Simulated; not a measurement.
Results of RPBE (PAW) for chalcopyrite AgAlSe2.

Numerical settings: plane-wave cutoff 520 eV, 8×8×8 k mesh, Fermi–Dirac smearing 0.01 eV, no spin polarisation, scalar-relativistic PAW data made under PBE.

On both sides of the equilibrium volume: at 25.754 Å³/atom the pressure is 0.97 GPa and the direct gap at Γ 1.236 eV; at 26.805 Å³/atom they are -0.85 GPa and 1.141 eV. The fitted bulk modulus is 45.3 GPa.

### Question
Work out the volume deformation potential of this gap and its pressure coefficient, in two ways.

### Answer
a_V = dE_g/d ln V = (1.141 − 1.236)/ln(26.805/25.754) = -2.38 eV. Since dP = −B d ln V, dE_g/dP = −a_V/B = 53 meV/GPa. Straight from the pressures: (1.236 − 1.141)/(0.97 − (-0.85)) = 52 meV/GPa. At this level and over this range the gap at Γ widens under pressure.

Spin–orbit coupling is not included.

Note: the cell is over a tenth larger than the published one: the level's own overestimate first of all, though another phase or state, or a fault of the published cell, is possible; the bulk modulus comes from volumes at which shape and atoms were relaxed.

The program is an electronic-structure code.
